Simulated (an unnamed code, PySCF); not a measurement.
Species: C5H3O2 (charge 0, doublet). It need not be the lowest isomer of its formula. SMILES: c1[c]c(C=O)oc1
Structure (B3LYP-D3(BJ)/def2-TZVP (unnamed code) minimum search):
```xyz
10

C     -1.9481     0.3099     0.2504
C     -1.6083    -1.0139     0.2998
O     -0.2821    -1.1955     0.1272
C      0.2884     0.0558    -0.0445
C     -0.7216     0.9613     0.0307
C      1.7230     0.1104    -0.2497
O      2.3457     1.1349    -0.4121
H     -2.9318     0.7322     0.3573
H     -2.1918    -1.9068     0.4471
H      2.2146    -0.8817    -0.2458
```
Charge 0, spin multiplicity 2.
Markedly spin-contaminated UHF reference, which strains HF, MP2 and, less, CCSD(T): O=Cc1[c]cco1.

Wanted: enthalpy of formation at 298 K (from the atomisation energy, B3LYP-D3(BJ)/def2-TZVP harmonic zero-point and thermal terms from PySCF, and the atoms' enthalpies of formation in the G2/97 table; no spin-orbit terms, and no core term in the frozen-core levels), in kcal/mol. Correlated levels leave the core frozen unless marked. Open shells are spin-unrestricted. Spin-orbit coupling is left out. No relativistic terms. The coupled-cluster limit lacks core correlation, which all-electron functionals hold. Basis-set limits of correlation are two-point, X^-3; Hartree-Fock from the larger set. The bracket is a focal-point correction in the basis named.

| level | program | enthalpy of formation at 298 K (kcal/mol) |
|---|---|---|
| HF/cc-pVDZ | unnamed code | 399.9 |
| HF/cc-pVTZ | unnamed code | 383.2 |

Task: Estimate the value at RI-MP2/CBS(cc-pVTZ,cc-pVQZ)+[CCSD(T)-MP2]/cc-pVTZ as computed with the unnamed code.

Result: 38.8 kcal/mol, so HF/cc-pVTZ differs from it by 344.4 kcal/mol.
